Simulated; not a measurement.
## What it costs to change the join: rock-salt TaN (1 1 1) on corundum (0 0 1)

Periodic stacks without vacuum, rock-salt TaN (1 1 1) on corundum (0 0 1); both interfaces of a cell carry the change. As cut, the substrate ends in Al and Al planes and the film in N and Ta planes, so the two interfaces differ and each value is their mean. All cells share the in-plane lattice within 0.1 %; atoms, period and the film's lateral shift were relaxed first with the CHGNet potential, then at PBE, once from one start each, so registries can end apart. The unchanged cell is such a single relaxation too: if a lower arrangement of it exists, the changes cost more than shown. Left out: 1 cell whose period moved by more than 2.5 % (with added atoms, fell by over 1 % or rose by over 10 %) or whose in-plane lattice differs.

Plane-wave PAW runs of the program, PBE at 420 eV, without spin–orbit coupling or a Hubbard term. The stacks are run without spin polarisation. The cells are models built for this series, cut from the relaxed bulk crystals, not measured interface structures.

```
cell                                                          atoms gained or lost  period at the end (Å)  total energy (eV)  energy per atom added, swapped in or removed (eV)
------------------------------------------------------------  --------------------  ---------------------  -----------------  -------------------------------------------------
unchanged                                                                        –                  24.99        -339011.388                                                  –
1 Al added at each interface                                                 +2 Al                  25.47        -340092.442                                              -3.02
1 O added at each interface                                                   +2 O                  27.30        -340149.881                                                  ?
3 Al on Ta sites at each interface                                    +6 Al, −6 Ta                  25.31        -282651.851                                              -1.49
3 O on N sites at each interface                                        −6 N, +6 O                  25.42        -340114.732                                              -2.94
one O vacancy in the substrate about 2 Å from each interface                  −2 O                  25.10        -337872.292                                              +4.58
one O vacancy in the substrate at each interface                              −2 O                  25.27        -337874.362                                              +3.54
```

References, each relaxed at the same level, per atom: Al from fcc Al, -537.505 eV; N from N2 molecule in a box, -384.013 eV; O from O2 molecule in a box, -564.968 eV; Ta from bcc Ta, -9932.250 eV. O2 is the spin-polarised triplet, which PBE overbinds. Gases are single molecules in a box, without zero-point energy.

Problem. Work out the missing value, for «1 O added at each interface», and say where it stands among the rows.

Solution. [-340149.881 − (-339011.388) − 2 × (-564.968)] / 2 = -4.28 eV, number 1 of 6 from the lowest. The period of this cell rose from 24.99 to 27.30 Å, far more than in the other rows, so the join has opened up; a more closely packed arrangement may lie lower still. A positive value means that the change costs energy against the references at 0 K, at PBE.
